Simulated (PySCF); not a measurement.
Gas-phase reaction: 5 t-C2H2Cl2 + C4H10 (n-butane) = 2 CHCl2 + 6 C2H3Cl

Method: PySCF energies plus ideal-gas RRHO corrections (1 bar). † marks an energy on the PBE0/def2-TZVP geometry and frequencies; other levels use their own. 6-31G* has spherical d functions here. Open shells (unrestricted): CHCl2 (multiplicity 2); the rest are closed-shell singlets. B3LYP is the form with VWN-RPA correlation. CHCl2: computed as isolated molecules; such fragments, hydroxides, amides, oligomers or adducts are transient or little studied in the gas.

ωB97X-V/def2-TZVP† gives ΔH°(298 K) = 432 kJ.

What do HF/def2-TZVP†, M06-2X/def2-TZVP†, B3LYP/6-31G* give?

HF/def2-TZVP†: 276 kJ; M06-2X/def2-TZVP†: 433 kJ; B3LYP/6-31G*: 415 kJ. For scale, ΔH°(298 K) is 432 kJ at this level, 426 kJ at ωB97M-V/def2-TZVP†, and runs from 276 to 574 kJ over the 18 levels computed.
